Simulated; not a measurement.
`Cc1ncc[nH]1` → 4 C• + 6 H• + 2 N•  (atomization)

Calculated with an electronic-structure code (gas phase, PBE0-D4/def2-TZVP geometries, no zero-point term in ΔE). CCSD(T)/CBS adds triple-zeta CCSD(T) − MP2 to the extrapolated MP2 energy (def2 sets, frozen cores). This one scheme is used for every species, atoms too. Functionals use def2-TZVPP. HSE06 is defined as in plane-wave codes. Open shells (•) are unrestricted, without spin–orbit coupling. Spin–orbit coupling would lower the free atoms: a little for C.

`Cc1ncc[nH]1`:

Z-matrix (Å, degrees):
```
C
C 1 1.483
H 1 1.094 2 111.8
H 1 1.094 2 111.8 3 -121.0
H 1 1.088 2 108.5 3 119.5
N 2 1.310 1 125.9 3 -120.7
N 2 1.359 1 123.4 3 59.4
C 6 1.369 2 106.0 1 -179.9
C 7 1.371 2 107.9 1 179.9
H 7 1.005 2 126.2 1 -0.1
H 8 1.079 6 121.6 2 -180.0
H 9 1.077 7 122.4 2 180.0
```

| level | ΔE (kcal/mol) | difference from CCSD(T)/CBS |
| --- | --- | --- |
| LDA (SPW92) | 1464.5 | 218.0 |
| PBE-D4 | 1303.7 | 57.2 |
| revPBE-D4 | 1267.8 | 21.3 |
| B97M-V | 1253.5 | 7.0 |
| r2SCAN0-D4 | 1231.6 | -14.9 |
| HSE06-D4 | 1272.0 | 25.5 |
| ωB97X-V | 1256.4 | 9.9 |
| ωB97M-V | 1257.6 | 11.1 |
| PBE | 1297.7 | 51.2 |
| BLYP | 1249.1 | 2.6 |
| r2SCAN | 1253.7 | 7.2 |
| BHLYP | 1201.3 | -45.2 |
| CCSD/def2-SVP | 1171.1 | -75.4 |
| MP2/def2-TZVPP | 1244.6 | -1.9 |
| HF/CBS(def2) | 872.1 | -374.4 |
| CCSD/CBS(def2) | 1221.3 | -25.2 |
| CCSD(T)/CBS | 1246.5 | 0 |

Task: What do rigid-rotor, harmonic-oscillator terms from PBE0-D4/def2-TZVP frequencies (298.15 K, 1 bar) make of the CCSD(T)/CBS value? (An estimate is asked.)

Result: The calculation gave: ΔZPE = -62.2 kcal/mol, ΔH = +1198.1 kcal/mol, ΔS = 1316 J/(mol·K), ΔG = +1104.3 kcal/mol. Open shells count their whole term as degenerate.

Largest T1 diagnostic among the species: 0.012.

The D4 term adds +9.6 kcal/mol with B3LYP and +5.0 kcal/mol with PBE0; it sums over pairs of atoms, weighted by their polarisabilities, and B3LYP, whose exchange is more repulsive, gets the larger term. Leaving LDA and LC-ωPBE aside and taking each functional with its dispersion term where it has one, the values, not all of them listed here, spread over 95.8 kcal/mol, from BHLYP-D4 to PBE-D4. LDA lies +166.8 kcal/mol from PBE without D4, its usual overbinding.

B3LYP here is the variant with VWN-RPA as its local correlation; programs differ in this.

For atomizations the MP2-based limit and the directly extrapolated one differ by several kJ/mol either way, and by 10 to 25 for some Ge, Se and Sn compounds, so smaller differences from it don't rank the levels.

Wall-clock times of runs on species here (12 atoms): revPBE-D4/def2-TZVPP single point, 2.7 s; PBE-D4/def2-TZVPP single point, 3.2 s; r2SCAN0-D4/def2-TZVPP single point, 6 s; B97M-V/def2-TZVPP single point, 9.5 s; PBE0-D4/def2-TZVP relaxation, 23 s; CCSD(T)/def2-TZVPP single point, 4.7 min. They ran on 4 threads of Arm Neoverse V1. The hosts were shared with other jobs. The program was a development build.
